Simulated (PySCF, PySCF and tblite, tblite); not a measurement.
# C₄H₆O₂: conformers and averaged spectra

Which conformers does C₄H₆O₂ (`C=COC(C)=O`) populate, and what do their averaged NMR parameters look like?

Programs: PySCF 2.14.0 with density-fitted response routines of our own, and tblite 0.8.0. All values are computed, except where a source is named. Atoms count from 0 throughout.

## 1. The molecule as given

12 atoms, charge 0, multiplicity 1; geometry from: MMFF94s geometry.

Bonds of the start (Å): C0–C1 1.32, C0–H6 1.09, C0–H7 1.09, C1–H8 1.09, C1–O2 1.40, C3–C4 1.49, C3–O5 1.23, C4–H10 1.10, C4–H11 1.09, C4–H9 1.09, O2–C3 1.35.

## 2. GFN2-xTB relaxation, conformer 1

Job settings and geometry (Å):

```
{"job": {"xc": "GFN2-xTB", "basis": "xTB", "kind": "relax"}, "charge": 0, "multiplicity": 1}
C     -2.484300     0.520000    -0.201700
C     -1.432600    -0.191100     0.149000
O     -0.123800     0.297000     0.011400
C      0.881900    -0.521600     0.404400
C      2.196200     0.153300     0.190000
O      0.765700    -1.652100     0.886500
H     -3.494700     0.130200    -0.082900
H     -2.377700     1.521300    -0.617700
H     -1.495000    -1.193000     0.583000
H      2.239500     1.075200     0.773000
H      2.320100     0.366400    -0.883600
H      3.005900    -0.506400     0.505800
```

Launch:

```sh
OMP_NUM_THREADS=1 python ens_run.py task.json out
```

The driver reads the study from task.json and runs its stages one after another.

Output:

```text
step      E/eV     max force
  0    -536.85769    2.610
  1    -536.89004    3.005
  2    -536.94180    0.346
  3    -536.94659    0.226
  4    -536.94967    0.214
  5    -536.95162    0.154
  6    -536.95377    0.103
  7    -536.95412    0.069
  8    -536.95431    0.061
  9    -536.95453    0.051
 10    -536.95471    0.046
 11    -536.95486    0.032
 12    -536.95486    0.032
 13    -536.95491    0.028
 14    -536.95502    0.023
 15    -536.95506    0.020
 16    -536.95515    0.041
 17    -536.95521    0.061
 18    -536.95528    0.029
 19    -536.95537    0.042
 20    -536.95549    0.047
 21    -536.95558    0.031
 22    -536.95566    0.027
 23    -536.95573    0.030
 24    -536.95578    0.028
 25    -536.95583    0.024
 26    -536.95586    0.015
 27    -536.95588    0.011
 28    -536.95589    0.012
 29    -536.95591    0.013
 30    -536.95592    0.012
 31    -536.95593    0.008
 32    -536.95593    0.007
 33    -536.95593    0.004
```

Relaxing gained 0.098 eV and moved the atoms by 0.03 Å on average (rms).

**GFN2-xTB relaxation, conformer 2**

Job settings and geometry (Å):

```
{"job": {"xc": "GFN2-xTB", "basis": "xTB", "kind": "relax"}, "charge": 0, "multiplicity": 1}
C      2.306500     0.010400    -0.172800
C      1.406100     0.297900     0.777700
O      0.018200     0.226900     0.743600
C     -0.717900    -0.141900    -0.367400
C     -2.178200    -0.090100    -0.009200
O     -0.300200    -0.490200    -1.457800
H      3.361700     0.115300     0.019000
H      2.020500    -0.312500    -1.160000
H      1.709600     0.620300     1.779100
H     -2.398900    -0.776500     0.809400
H     -2.769600    -0.391600    -0.889000
H     -2.456400     0.931400     0.253900
```

Output:

```text
step      E/eV     max force
  0    -536.80374    1.833
  1    -536.84919    1.734
  2    -536.87741    0.331
  3    -536.88336    0.348
  4    -536.88846    0.214
  5    -536.89273    0.213
  6    -536.89645    0.140
  7    -536.89762    0.077
  8    -536.89839    0.101
  9    -536.89903    0.109
 10    -536.89965    0.075
 11    -536.90004    0.056
 12    -536.90024    0.048
 13    -536.90036    0.047
 14    -536.90046    0.043
 15    -536.90057    0.032
 16    -536.90057    0.032
 17    -536.90061    0.029
 18    -536.90069    0.027
 19    -536.90071    0.037
 20    -536.90075    0.033
 21    -536.90085    0.025
 22    -536.90088    0.023
 23    -536.90091    0.019
 24    -536.90094    0.015
 25    -536.90096    0.014
 26    -536.90098    0.013
 27    -536.90099    0.009
 28    -536.90100    0.008
 29    -536.90101    0.007
 30    -536.90101    0.008
 31    -536.90102    0.006
 32    -536.90102    0.004
 33    -536.90103    0.004
```

Relaxing gained 0.097 eV and moved the atoms by 0.04 Å on average (rms).

## 3. Shieldings, conformer 1: CAM-B3LYP/pcSseg-1 in chloroform

Job settings and geometry (Å):

```
{"job": {"xc": "CAM-B3LYP", "basis": "pcSseg-1", "solvent": "chloroform", "kind": "nmr", "pop": true}, "charge": 0, "multiplicity": 1}
C     -2.459937     0.525914    -0.200881
C     -1.427380    -0.210122     0.163009
O     -0.140312     0.255399     0.027351
C      0.879118    -0.538371     0.415742
C      2.192951     0.154498     0.183930
O      0.735874    -1.636845     0.877151
H     -3.461000     0.155146    -0.091636
H     -2.328989     1.510116    -0.613969
H     -1.504936    -1.204963     0.583308
H      2.214718     1.085491     0.745367
H      2.294448     0.393494    -0.872064
H      3.006644    -0.490443     0.499914
```

Output:

```text
coarse grid: 10240 points
cycle   1  E = -306.0834075369  dE =  1.072e+00  |g| = 9.297e-01  |ddm| = 3.009e+00
cycle   2  E = -305.9367817012  dE =  1.466e-01  |g| = 1.339e+00  |ddm| = 1.253e+00
cycle   3  E = -306.2410980066  dE = -3.043e-01  |g| = 1.478e-01  |ddm| = 7.885e-01
cycle   4  E = -306.2443708496  dE = -3.273e-03  |g| = 6.458e-02  |ddm| = 1.066e-01
cycle   5  E = -306.2450346062  dE = -6.638e-04  |g| = 1.236e-02  |ddm| = 3.590e-02
cycle   6  E = -306.2450657049  dE = -3.110e-05  |g| = 4.250e-03  |ddm| = 1.042e-02
cycle   7  E = -306.2450697955  dE = -4.091e-06  |g| = 1.190e-03  |ddm| = 3.532e-03
final grid: 99480 points
cycle   8  E = -306.3152015106  dE = -2.528e-05  |g| = 4.372e-03  |ddm| = 1.343e-02
cycle   9  E = -306.3152005598  dE =  9.507e-07  |g| = 5.078e-03  |ddm| = 5.218e-03
cycle  10  E = -306.3152053378  dE = -4.778e-06  |g| = 5.759e-04  |ddm| = 2.834e-03
cycle  11  E = -306.3152053937  dE = -5.585e-08  |g| = 1.626e-04  |ddm| = 3.773e-04
cycle  12  E = -306.3152053973  dE = -3.622e-09  |g| = 9.590e-05  |ddm| = 1.573e-04
cycle  13  E = -306.3152053991  dE = -1.746e-09  |g| = 1.387e-05  |ddm| = 5.902e-05
cycle  14  E = -306.3152053991  dE = -4.354e-11  |g| = 4.431e-06  |ddm| = 1.524e-05
converged SCF energy = -306.3152053991

GIAO shielding tensors (ppm)
atom      isotropic    diamagn.    paramagn.     s11        s22        s33       span
  0 C       81.117     254.837    -173.720    -27.091    103.560    166.882    193.973
  1 C       32.900     253.219    -220.320    -87.760     64.701    121.758    209.518
  2 O       83.217     404.296    -321.079    -83.727    121.544    211.833    295.560
  3 C        5.351     250.028    -244.677   -104.857     52.504     68.406    173.263
  4 C      161.017     247.873     -86.856    137.492    152.558    193.000     55.509
  5 O      -95.529     404.644    -500.173   -382.284   -205.073    300.771    683.054
  6 H       26.779      28.552      -1.774     25.110     25.540     29.686      4.576
  7 H       26.570      31.675      -5.106     24.128     24.979     30.602      6.475
  8 H       23.886      31.799      -7.914     20.636     22.407     28.614      7.979
  9 H       29.295      28.730       0.565     25.741     28.270     33.873      8.133
 10 H       29.293      29.080       0.212     25.742     28.263     33.872      8.130
 11 H       29.821      27.248       2.574     25.715     28.345     35.405      9.690
```

Wall time 22 s (1 thread of Arm Neoverse N1, shared host); peak memory 0.7 GiB.

In short: HOMO -8.77 eV, LUMO 0.86 eV; dipole 2.14 D.

## 4. Shieldings, conformer 2: CAM-B3LYP/pcSseg-1 in chloroform

Job settings and geometry (Å):

```
{"job": {"xc": "CAM-B3LYP", "basis": "pcSseg-1", "solvent": "chloroform", "kind": "nmr", "pop": false}, "charge": 0, "multiplicity": 1}
C      2.265028     0.010715    -0.182161
C      1.391363     0.286746     0.767930
O      0.016638     0.225415     0.726889
C     -0.694684    -0.146337    -0.353160
C     -2.164802    -0.091860    -0.024383
O     -0.238734    -0.470986    -1.414344
H      3.315092     0.113482     0.023140
H      1.977100    -0.315428    -1.163959
H      1.684346     0.615324     1.756965
H     -2.373910    -0.754891     0.811560
H     -2.743197    -0.392739    -0.891985
H     -2.433040     0.919873     0.270065
```

Output:

```text
coarse grid: 10240 points
cycle   1  E = -306.0799844323  dE =  1.072e+00  |g| = 9.218e-01  |ddm| = 2.981e+00
cycle   2  E = -305.9362874110  dE =  1.437e-01  |g| = 1.327e+00  |ddm| = 1.246e+00
cycle   3  E = -306.2359852767  dE = -2.997e-01  |g| = 1.511e-01  |ddm| = 7.919e-01
cycle   4  E = -306.2394409040  dE = -3.456e-03  |g| = 6.276e-02  |ddm| = 1.106e-01
cycle   5  E = -306.2400670826  dE = -6.262e-04  |g| = 1.342e-02  |ddm| = 3.695e-02
cycle   6  E = -306.2401029225  dE = -3.584e-05  |g| = 4.618e-03  |ddm| = 1.103e-02
cycle   7  E = -306.2401077604  dE = -4.838e-06  |g| = 1.204e-03  |ddm| = 3.986e-03
final grid: 99480 points
cycle   8  E = -306.3102140109  dE = -2.492e-05  |g| = 4.429e-03  |ddm| = 1.192e-02
cycle   9  E = -306.3102129371  dE =  1.074e-06  |g| = 5.211e-03  |ddm| = 5.181e-03
cycle  10  E = -306.3102179344  dE = -4.997e-06  |g| = 5.721e-04  |ddm| = 2.919e-03
cycle  11  E = -306.3102179914  dE = -5.692e-08  |g| = 1.488e-04  |ddm| = 3.685e-04
cycle  12  E = -306.3102179944  dE = -3.072e-09  |g| = 9.687e-05  |ddm| = 1.625e-04
cycle  13  E = -306.3102179962  dE = -1.760e-09  |g| = 1.318e-05  |ddm| = 6.045e-05
cycle  14  E = -306.3102179962  dE = -4.798e-11  |g| = 4.793e-06  |ddm| = 1.762e-05
converged SCF energy = -306.3102179962

GIAO shielding tensors (ppm)
atom      isotropic    diamagn.    paramagn.     s11        s22        s33       span
  0 C       74.750     257.002    -182.251    -36.369     94.080    166.540    202.909
  1 C       29.354     249.038    -219.684    -83.316     72.826     98.550    181.866
  2 O       96.196     404.321    -308.125    -99.580    138.236    249.930    349.510
  3 C        2.554     250.988    -248.434   -105.344     50.058     62.946    168.290
  4 C      158.971     247.965     -88.994    132.912    151.176    192.826     59.914
  5 O     -121.875     406.208    -528.083   -433.193   -203.484    271.053    704.246
  6 H       26.649      28.668      -2.020     25.084     25.994     28.867      3.783
  7 H       25.225      33.053      -7.827     21.206     24.723     29.747      8.541
  8 H       25.150      29.774      -4.625     21.608     25.987     27.854      6.246
  9 H       29.285      28.599       0.686     25.873     28.260     33.721      7.849
 10 H       29.889      28.129       1.760     25.901     28.490     35.275      9.375
 11 H       29.281      28.612       0.668     25.874     28.249     33.719      7.844
```

Run time: 20 s. Hardware: 1 thread of Arm Neoverse N1, shared host; peak memory 0.67 GiB.

Key values: HOMO -8.83 eV, LUMO 0.86 eV; dipole 2.37 D.

## 5. Couplings, conformer 1: B3LYP/6-31G*+pcJ-1

Job settings and geometry (Å):

```
{"job": {"xc": "B3LYP", "basis": {"default": "6-31G*", "H": "pcJ-1"}, "nuclei": ["H", "F", "P", "Si", "B"], "kind": "j"}, "charge": 0, "multiplicity": 1}
C     -2.459937     0.525914    -0.200881
C     -1.427380    -0.210122     0.163009
O     -0.140312     0.255399     0.027351
C      0.879118    -0.538371     0.415742
C      2.192951     0.154498     0.183930
O      0.735874    -1.636845     0.877151
H     -3.461000     0.155146    -0.091636
H     -2.328989     1.510116    -0.613969
H     -1.504936    -1.204963     0.583308
H      2.214718     1.085491     0.745367
H      2.294448     0.393494    -0.872064
H      3.006644    -0.490443     0.499914
```

Output:

```text
coarse grid: 10240 points
cycle   1  E = -306.3462867187  dE =  9.597e-01  |g| = 9.488e-01  |ddm| = 3.173e+00
cycle   2  E = -305.8959627042  dE =  4.503e-01  |g| = 1.787e+00  |ddm| = 2.001e+00
cycle   3  E = -306.5025322787  dE = -6.066e-01  |g| = 3.347e-01  |ddm| = 1.516e+00
cycle   4  E = -306.5243495724  dE = -2.182e-02  |g| = 9.098e-02  |ddm| = 2.998e-01
cycle   5  E = -306.5256512796  dE = -1.302e-03  |g| = 3.005e-02  |ddm| = 7.041e-02
cycle   6  E = -306.5258526916  dE = -2.014e-04  |g| = 5.750e-03  |ddm| = 2.391e-02
cycle   7  E = -306.5258589223  dE = -6.231e-06  |g| = 2.651e-03  |ddm| = 6.181e-03
final grid: 99480 points
cycle   8  E = -306.4754695029  dE = -2.006e-05  |g| = 7.877e-03  |ddm| = 1.834e-02
cycle   9  E = -306.4754433235  dE =  2.618e-05  |g| = 1.334e-02  |ddm| = 1.584e-02
cycle  10  E = -306.4754838441  dE = -4.052e-05  |g| = 1.750e-03  |ddm| = 1.063e-02
cycle  11  E = -306.4754844644  dE = -6.203e-07  |g| = 3.719e-04  |ddm| = 1.386e-03
cycle  12  E = -306.4754844884  dE = -2.402e-08  |g| = 1.492e-04  |ddm| = 3.869e-04
cycle  13  E = -306.4754844931  dE = -4.720e-09  |g| = 3.619e-05  |ddm| = 1.318e-04
cycle  14  E = -306.4754844934  dE = -2.972e-10  |g| = 6.773e-06  |ddm| = 3.216e-05
converged SCF energy = -306.4754844934

Indirect spin-spin couplings (Hz)
  i      j    bonds     total        FC       PSO       DSO        SD
  6 H    7 H    2     -2.978    -2.244     2.979    -3.713         -
  6 H    8 H    3      7.805     8.216     0.246    -0.657         -
  6 H    9 H    6     -0.541    -0.223     0.608    -0.926         -
  6 H   10 H    6     -0.542    -0.224     0.607    -0.926         -
  7 H    8 H    3     13.883    15.408     1.751    -3.276         -
  7 H    9 H    6     -0.289    -0.202     0.135    -0.222         -
  7 H   10 H    6     -0.290    -0.202     0.136    -0.224         -
  7 H   11 H    6     -0.258     0.057     0.653    -0.968         -
  8 H    9 H    5     -0.275     0.142     0.897    -1.314         -
  8 H   10 H    5     -0.274     0.142     0.896    -1.313         -
  8 H   11 H    5     -0.466    -0.071     0.860    -1.255         -
  9 H   10 H    2    -19.266   -18.894     2.166    -2.539         -
  9 H   11 H    2    -13.601   -13.058     2.216    -2.760         -
 10 H   11 H    2    -13.617   -13.073     2.216    -2.759         -
```

It took 15 s on 1 thread of Arm Neoverse N1, shared host; peak memory 0.77 GiB.

In short: HOMO -6.89 eV, LUMO -0.25 eV; dipole 1.68 D.

(Continued in part 2 of 2.)
